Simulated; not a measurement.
We consider chalcopyrite AgGaSe2, described by PBE (PAW).

Run with plane-wave cutoff 520 eV, 8×8×8 k mesh, Fermi–Dirac smearing 0.01 eV, no spin polarisation, scalar-relativistic PAW data made under PBE.

Computed points:

| V (Å³/atom) | E − E_lowest (meV/atom) | P (GPa) |
|---|---|---|
| 24.705 | 6.97 | 2.264 |
| 25.219 | 1.67 | 1.064 |
| 25.734 | 0.00 | -0.006 |
| 26.249 | 1.57 | -0.951 |
| 26.763 | 6.01 | -1.795 |

### Question
Fit the third-order Birch–Murnaghan equation and give B0 and B′.

### Answer
V0 = 25.732 Å³/atom, B0 = 50.3 GPa, B′ = 4.9 (fit to the energies at full precision).

Shape and atoms are relaxed at each volume.

Note: the bulk modulus comes from volumes at which shape and atoms were relaxed.

Computed values are for the static lattice.

It cost very roughly 50 core-minutes of CPU time.

The program is a quantum-chemistry and plane-wave code.
